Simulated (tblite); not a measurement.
Compound: cyclopropylacetonitrile, C5H7N.
Bonds: N1–C2 (triple), C2–C3, C3–C4, C4–C5, C5–C6, C4–C6. Hydrogens: H7, H8 on C3; H9 on C4; H10, H11 on C5; H12, H13 on C6.

Computed with GFN2-xTB (tblite), gas phase: nudged elastic band of 9 images (0 to 8), spring 0.2 eV/Å², climbing image at the end, force threshold 0.05 eV/Å. No saddle search or frequency run followed, so the top image need not be a first-order saddle, and its height can exceed the method's true barrier by a kcal/mol or more.

Path: rotation about C3–C4 (sp3 carbon next to a nitrile, three-membered-ring carbon), followed by the dihedral C2–C3–C4–C5, from 85° to -155°. Start geometry (image 0):
```
atom  x, y, z in Å
N1     -2.523    1.807   -0.975
C2     -1.968    0.921   -0.513
C3     -1.249   -0.190    0.059
C4      0.177   -0.224   -0.456
C5      1.228    0.601    0.221
C6      1.237   -0.890    0.369
H7     -1.774   -1.114   -0.205
H8     -1.258   -0.083    1.147
H9      0.244   -0.328   -1.532
H10     1.989    1.065   -0.387
H11     0.937    1.197    1.073
H12     0.953   -1.310    1.322
H13     2.003   -1.454   -0.140
```

The first guess turns that dihedral rigidly in even steps and adds one set of random displacements (0.04 Å standard deviation a coordinate) to every inner image. Energies of the images above image 0 (eV) in the early part of the optimisation:

```
iteration      1      2      3      4      5      6      7      8
        0  1.118  1.153  1.213  1.278  1.326  1.347  1.337  0.000
       10  0.088  0.110  0.127  0.128  0.110  0.083  0.062  0.000
       20  0.059  0.081  0.100  0.103  0.087  0.062  0.041  0.000
```

Task: Where does the band end, and how far was the first guess from it?

Result: Final energies, images 1 to 8: 0.012, 0.037, 0.059, 0.067, 0.055, 0.031, 0.009, 0.000 eV. The highest point drops from 1.35 eV (image 6) to 0.067 eV (image 4), by 1.28 eV. Image 4 moved by 0.05 Å rms, its dihedral from 145° to 147°. The end images are fixed. The true force on the top image ends at 0.040 eV/Å, and the largest on any image at 0.05 eV/Å; away from the top, the method drives only the force across the path to zero. The last saved iteration is 50.

What follows is the cost of the whole band run. Hardware: one thread, Intel Xeon Platinum 8488C (x86_64), shared host with 192 logical CPUs at a one-minute load of 42. Cost: 2.0 s, 0.18 GiB resident at most.
